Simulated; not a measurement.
We consider antifluorite Na2Se, described by r²SCAN-D4 (plane waves, PAW).

Run with plane-wave cutoff 560 eV, 8×8×8 k mesh, Fermi–Dirac smearing 0.01 eV, scalar-relativistic PAW data made under PBE.

The cell is scaled about its equilibrium volume:

```json
[
 {"V (Å³/atom)": "24.245", "P (GPa)": "1.89", "direct gap at Γ (eV)": "2.883"},
 {"V (Å³/atom)": "24.761", "P (GPa)": "1.19", "direct gap at Γ (eV)": "2.816"},
 {"V (Å³/atom)": "25.277", "P (GPa)": "0.57", "direct gap at Γ (eV)": "2.751"},
 {"V (Å³/atom)": "25.793", "P (GPa)": "0.00", "direct gap at Γ (eV)": "2.689"},
 {"V (Å³/atom)": "26.309", "P (GPa)": "-0.51", "direct gap at Γ (eV)": "2.630"},
 {"V (Å³/atom)": "26.825", "P (GPa)": "-0.96", "direct gap at Γ (eV)": "2.574"},
 {"V (Å³/atom)": "27.341", "P (GPa)": "-1.38", "direct gap at Γ (eV)": "2.519"}
]
```

A straight line through the gaps at Γ against ln V gives a volume deformation potential dE_g(Γ)/d ln V of -3.0 eV: the gap at Γ widens under compression.

Spin–orbit coupling is not included.

The program is an electronic-structure code.
